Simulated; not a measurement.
Consider the isomerisation: `C1CCOCC1` → `C=COC(C)C`.

Program: an electronic-structure code. Geometries: PBE0-D4/def2-TZVP. ΔE: electronic, gas phase. CBS: MP2 limit from def2 TZ/QZ plus the TZ coupled-cluster correction, frozen cores. Functionals use def2-TZVPP. B3LYP here is the variant with VWN-RPA as its local correlation; programs differ in this. Each species was taken in one conformer, which may not be the lowest.

`C1CCOCC1`:

Cartesian coordinates in Å:
```
C 0.931 0.818 0.098
C 1.048 -0.598 0.646
C -0.332 -1.166 0.923
O -1.155 -1.133 -0.220
C -1.344 0.181 -0.694
C -0.033 0.839 -1.081
H 1.911 1.206 -0.193
H 0.551 1.479 0.886
H 1.552 -1.239 -0.086
H 1.645 -0.619 1.563
H -0.278 -2.212 1.232
H -0.810 -0.597 1.739
H -2.019 0.104 -1.550
H -1.848 0.784 0.080
H -0.221 1.863 -1.418
H 0.401 0.292 -1.925
```

`C=COC(C)C`:

Cartesian coordinates in Å:
```
C 0.923 -0.972 1.950
C 0.595 0.304 1.758
O 0.183 0.918 0.638
C 0.049 0.144 -0.554
C 0.136 1.119 -1.705
C -1.257 -0.625 -0.543
H 0.878 -1.731 1.181
H 1.256 -1.274 2.932
H 0.648 1.021 2.572
H 0.895 -0.553 -0.606
H 1.086 1.654 -1.688
H 0.051 0.590 -2.656
H -0.674 1.851 -1.643
H -1.337 -1.248 -1.437
H -1.334 -1.270 0.333
H -2.099 0.071 -0.532
```

```
             level  ΔE (kJ/mol)  difference from CCSD(T)/CBS
            PBE-D4         53.3                         -4.2
           ωB97M-V         58.5                          1.0
            B2PLYP         48.3                         -9.2
               PBE         50.9                         -6.6
            r2SCAN         52.9                         -4.6
             B3LYP         40.8                        -16.7
    MP2/def2-TZVPP         64.1                          6.6
CCSD(T)/def2-TZVPP         58.6                          1.1
     HF/def2-QZVPP         52.2                         -5.3
      HF/CBS(def2)         52.1                         -5.4
       CCSD(T)/CBS         57.5                            0
```

Largest T1 diagnostic among the species: 0.012.

The D4 term adds +4.2 kJ/mol with B3LYP and +1.9 kJ/mol with PBE0; it sums over pairs of atoms, weighted by their polarisabilities, and B3LYP, whose exchange is more repulsive, gets the larger term. From PBE to PBE0 (25 % exact exchange), in def2-TZVPP and without D4, ΔE moves by +15.0 kJ/mol. In def2-TZVPP, CCSD(T) changes the Hartree–Fock value by +6.0 kJ/mol (the triples alone add −3.5 kJ/mol) and MP2 changes it by +11.5 kJ/mol.

CCSD(T)/CBS has its own doubt, a few kJ/mol and more with outer-core shells, so smaller differences from it don't rank the levels.

Wall times of runs on species here (16 atoms): B97M-V/def2-TZVPP single point, 2.9 s; PBE-D4/def2-TZVPP single point (2 runs), 3.2 to 12 s each; MP2/def2-QZVPP single point (2 runs), 5 to 16 s each; wB97M-V/def2-TZVPP single point (2 runs), 6 to 15 s each; CCSD(T)/def2-TZVPP single point (2 runs), 9.5 to 18 s each; PBE0-D4/def2-TZVP vibrational analysis, 2.5 min. They ran on one NVIDIA H100 GPU, with 2 threads of AMD EPYC 7R13. The hosts and some GPUs were shared, and the program was a development build.
